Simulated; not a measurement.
Two isomers of C3H7FN2: A = `CC(=N)C(N)F`, B = `C=NC(C)(N)F`.

Computed with an electronic-structure code on PBE0-D4/def2-TZVP structures; ΔE is electronic, products minus reactants. CBS: MP2 limit from def2 TZ/QZ plus the TZ coupled-cluster correction, frozen cores. DFT in def2-TZVPP. B3LYP here is the variant with VWN-RPA as its local correlation; programs differ in this. One conformer a species, not always the lowest.

**Question.** Which is lower in electronic energy at CCSD(T)/CBS, and by how much? (Best estimate.)

**Answer.** The program gave: A, by 5.1 kcal/mol.

**Question.** Give E(B) − E(A) in kcal/mol with HF/def2-TZVPP, r2SCAN-D4, PBE0-D4, ωB97M-V, CCSD/def2-TZVPP, PBE-D4, B3LYP-D4. (An estimate is asked.)

**Answer.** The program gave: HF/def2-TZVPP 4.4, r2SCAN-D4 5.6, PBE0-D4 6.4, ωB97M-V 5.7, CCSD/def2-TZVPP 5.0, PBE-D4 6.6, B3LYP-D4 5.9. None reverses the order clearly.

Largest T1 diagnostic: 0.012.

Wall times of runs on species here (13 atoms): PBE-D4/def2-TZVPP single point (2 runs), 3.2 to 3.3 s each; CCSD(T)/def2-TZVPP single point (2 runs), 6.7 to 7.3 min each. They ran on 4 threads of Arm Neoverse V1. The hosts were shared, so the times are rough. The program was a development build.
